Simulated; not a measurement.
Input file for the program: R-CCSD(T)/aug-cc-pVDZ on CH3F (SMILES CF) with ghost functions, monomers drawn apart or pushed together.

Input:
```yaml
crystal:
  periodic: [false, false, false]
  atoms:
    - {symbol: C, position_ang: [0.37294261, 0.59248336, -0.17772554]}
    - {symbol: F, position_ang: [1.16322483, -0.29152224, 0.56562076]}
    - {symbol: H, position_ang: [-0.17778043, 1.22592879, 0.51524117]}
    - {symbol: H, position_ang: [1.03059958, 1.19012706, -0.80904037]}
    - {symbol: H, position_ang: [-0.31110324, 0.00621348, -0.79144142]}
basis:
  gaussian:
    orbitals: aug-cc-pVDZ
    ghost_atoms:
      - {symbol: C, position_ang: [0.89474179, -0.19137407, 4.75436483]}
      - {symbol: C, position_ang: [-0.01669901, 0.86892672, 4.35773192]}
      - {symbol: N, position_ang: [-0.73572247, 1.70440775, 4.03109960]}
      - {symbol: H, position_ang: [1.24248270, -0.71584091, 3.86502835]}
      - {symbol: H, position_ang: [1.75260477, 0.22916185, 5.27971349]}
      - {symbol: H, position_ang: [0.38747997, -0.89503104, 5.41487525]}
magnetization: {spin_polarized: false}
correlation: {method: ccsd_t, electrons: outside_noble_gas}
scf: {lower_state_search: off}
```

It printed:

```
WARN dft: RAYON_NUM_THREADS=2 ignored (pool sized by the plan → 2); use --threads N
Functional definition: HF
these checks for a lower state are left out or cut short: stability, starts, cluster_reference, orbital_swaps, neighbouring_geometries, increment
integrals: 0.49 GiB planned
1325 factors; integrals over basis functions are off by at most 1.4e-3 eV
mean field: 0.40 GiB planned
mean field evaluation 1: about -3783.0027 eV, gradient 2.1e1 eV
mean field evaluation 2: about -3783.0031 eV, gradient 2.1e1 eV
mean field evaluation 4: about -3783.9287 eV, gradient 2.4e0 eV
mean field evaluation 8: about -3783.9428 eV, gradient 3.3e-5 eV
mean field -3783.94277491 eV, -139.0573321294 hartree, gradient 1.3e-6 eV, S^2 0.000000; 0 other end points of the search recorded, 0 dependent functions left out
2 core orbitals not correlated
reference -3783.94277491 eV, -139.0573321294 hartree; 7, 7 occupied and 160, 160 virtual orbitals, 1325 factors
second order -9.79367171 eV of doubles, -0.00000000 eV of singles
coupled cluster: 1.53 GiB planned
cycle   1  -10.05231101 eV  change   -2.6e-1 eV  update   7.1e-2
cycle   2  -10.28841987 eV  change   -2.4e-1 eV  update   2.0e-2
cycle   3  -10.35238590 eV  change   -6.4e-2 eV  update   9.6e-3
cycle   4  -10.35011163 eV  change    2.3e-3 eV  update   1.6e-3
cycle   5  -10.34958854 eV  change    5.2e-4 eV  update   6.0e-4
cycle   6  -10.34986258 eV  change   -2.7e-4 eV  update   1.6e-4
cycle   7  -10.34987008 eV  change   -7.5e-6 eV  update   5.0e-5
cycle   8  -10.34985097 eV  change    1.9e-5 eV  update   1.6e-5
cycle   9  -10.34985254 eV  change   -1.6e-6 eV  update   5.2e-6
perturbative correction -0.25395894 eV, -0.0093328189 hartree
Total energy: -3794.54658639 eV, -139.4470150137 hartree
Checks for a lower state left out: stability, starts, cluster_reference, orbital_swaps, neighbouring_geometries, increment
```

Self-consistency was reached.

Cost: very roughly 14 core-seconds.
